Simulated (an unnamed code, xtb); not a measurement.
# Redistribution: C3H7F + CH5N → C3H9N + CH3F

Species: C3H7F (2-fluoropropane) `CC(C)F`, singlet; CH5N (methylamine) `CN`, singlet; C3H9N (isopropylamine) `CC(C)N`, singlet; CH3F (fluoromethane) `CF`, singlet. The partners trade F for NH2; both sit on C, so the bond types are kept.

Shapes, held fixed at every level: PBE0-D4/def2-TZVP. Flexible molecules stand in one conformer, not always the lowest. Programs: unnamed code, xtb 6.7.1, xtb 6.7.1 later snapshot. The zero-point and thermal change to 298 K, harmonic and unscaled (PBE0-D4/def2-TZVP), is +0.3 kJ/mol.

```json
{"level": "GFN0-xTB", "kind": "semi-empirical", "ΔH(298 K) (kJ/mol)": "-4.4", "less CCSD(T)/CBS estimate": "-18.1", "core time (sum over the molecules)": "–"}
{"level": "HF/def2-SVP", "kind": "Hartree–Fock", "ΔH(298 K) (kJ/mol)": "+20.2", "less CCSD(T)/CBS estimate": "+6.5", "core time (sum over the molecules)": "–"}
{"level": "SPW92/def2-TZVPP", "kind": "LDA", "ΔH(298 K) (kJ/mol)": "+17.7", "less CCSD(T)/CBS estimate": "+4.0", "core time (sum over the molecules)": "8.5 s"}
{"level": "PBE-D4/def2-TZVPP", "kind": "GGA", "ΔH(298 K) (kJ/mol)": "+16.9", "less CCSD(T)/CBS estimate": "+3.2", "core time (sum over the molecules)": "17 s"}
{"level": "r2SCAN-D4/def2-TZVPP", "kind": "meta-GGA", "ΔH(298 K) (kJ/mol)": "+18.7", "less CCSD(T)/CBS estimate": "+5.0", "core time (sum over the molecules)": "30 s"}
{"level": "B3LYP-D4/def2-TZVPP", "kind": "global hybrid", "ΔH(298 K) (kJ/mol)": "+16.3", "less CCSD(T)/CBS estimate": "+2.6", "core time (sum over the molecules)": "26 s"}
{"level": "BHLYP-D4/def2-TZVPP", "kind": "global hybrid", "ΔH(298 K) (kJ/mol)": "+16.6", "less CCSD(T)/CBS estimate": "+2.9", "core time (sum over the molecules)": "17 s"}
{"level": "CCSD(T)/def2-SVP", "kind": "coupled cluster or CI", "ΔH(298 K) (kJ/mol)": "+13.6", "less CCSD(T)/CBS estimate": "-0.1", "core time (sum over the molecules)": "21 s"}
{"level": "CCSD(T)/CBS estimate", "kind": "coupled cluster or CI", "ΔH(298 K) (kJ/mol)": "+13.7", "less CCSD(T)/CBS estimate": "0.0", "core time (sum over the molecules)": "12 min"}
```

The highest level, CCSD(T)/CBS estimate, gives ΔH(298 K) = +13.7 kJ/mol; the levels span -4.4 to +20.2. They disagree on the sign: 8 of 9 are positive. The column of differences is taken from that level and isn't an error. No measured value is set beside it here. The CBS estimate extrapolates MP2 from def2-TZVPP and def2-QZVPP and adds CCSD(T) − MP2 in the triple-zeta set, cores frozen. Core time is wall time times threads, on shared x86 and Arm servers, and rough.

Timing: wall time, on various Arm Neoverse and Intel Xeon processors (where recorded): BHLYP-D4/def2-TZVPP single point in the unnamed code (4 runs, 5 to 13 atoms), 0.6 to 2.5 s each on 2 to 4 threads; B3LYP-D4/def2-TZVPP single point in the unnamed code (4 runs, 5 to 13 atoms), 0.8 to 3.8 s each on 2 to 4 threads; PBE0-D4/def2-TZVP vibrational analysis in the unnamed code (4 runs, 5 to 13 atoms), 7.5 s to 2 min each on 2 to 4 threads. The times give a sense of scale, and aren't a controlled comparison. Some hosts were shared with other jobs. The unnamed code was a development build.
